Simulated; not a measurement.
One start relaxed at several levels (unnamed code in def2-TZVP; correlated levels with the program's default frozen cores; the program runs unrestricted): [ammonia]+, multiplicity 2.

```xyz
4

N      0.0292    -0.0104     0.2831
H     -0.5854    -0.7271    -0.1133
H     -0.3706     0.8671    -0.0983
H      0.9268    -0.1296    -0.0715
```
Charge +1, spin multiplicity 2.

CCSD(T) started from a stationary point reached with PBE0/def2-TZVP. Bonds are judged by distance (1.2 times the sum of covalent radii, 1.32 for bridging hydrogen, 1.5 where pieces are held stiffly; atoms across a flat four-ring of two O, N, S or halogen bridges, and doubly bridged s-block atoms, are not joined).

The multiplicity alone is fixed; the levels may sit in different spatial states.

```
level         first stationary point  lowering from it (kcal/mol)  final structure  point group  N–H bonds (Å)  lowest mode (cm⁻¹)  rough cost (core-s, shared machine)
------------  ----------------------  ---------------------------  ---------------  -----------  -------------  ------------------  -----------------------------------
PBE                          minimum                          0.0       same bonds          D3h          1.033                 850                                   10
r2SCAN                       minimum                          0.0       same bonds          D3h          1.024                 881                                   10
B3LYP (VWN5)                 minimum                          0.0       same bonds          D3h          1.026                 875                                    6
PBE0                         minimum                          0.0       same bonds          D3h          1.024                 869                                    7
CCSD(T)                      minimum                          0.0       same bonds          D3h          1.026                 862        40 (from a pre-relaxed start)
```

No other multiplicity that converged ends lower.
PBE, B3LYP (VWN5), PBE0: At the end point <S²> = 0.75.
r2SCAN: At the end point <S²> = 0.76.
CCSD(T): At the end point <S²> of the reference = 0.76.
